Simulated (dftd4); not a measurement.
C₃H₆Cl (SMILES [CH2-]CCCl), charge -1, singlet, at the geometry of the source list; D4 for r2scan run with dftd4 4.2.0.

dftd4 was given this input:
```
$ dftd4 mol.xyz --func r2scan --charge -1 --json dftd4.json --noedisp

# file mol.xyz
10

C      0.04979000    -0.68414400     0.00000000
C      1.52274800    -0.28696800     0.00000000
C     -0.84283900     0.54112100     0.00000000
H     -0.17910800    -1.29391700     0.87920100
H     -0.17910800    -1.29391700    -0.87920100
Cl    -2.57564900     0.09794300     0.00000000
H      1.77204300     0.30590400    -0.88473000
H      1.77204300     0.30590400     0.88473000
H     -0.66995800     1.15403600     0.88646000
H     -0.66995800     1.15403600    -0.88646000
```

What the program printed (banner, timings and long lists left out):

```
                    ____  _____ _____     ____  _  _
      -------------|  _ \|  ___|_   _|---|  _ \| || |------------
     |             | | | | |_    | | ___ | | | | || |_           |
     |             | |_| |  _|   | ||___|| |_| |__   _|          |
     |             |____/|_|     |_|     |____/   |_|            |
     |             ===================================           |
     |            E. Caldeweyher, S. Ehlert & S. Grimme          |
     |          Mulliken Center for Theoretical Chemistry        |
     |                    University of Bonn                     |
      -----------------------------------------------------------

Rational (Becke-Johnson) damping: r2scan-D4-ATM
---------------------
  s6         1.0000
  s8         0.6019
  s9         1.0000
  a1         0.5156
  a2         5.7734
 alp        16.0000
--------------------

Dispersion energy:      -1.9603369295491E-03 Eh

[Info] JSON dump of results written to 'dftd4.json'
```
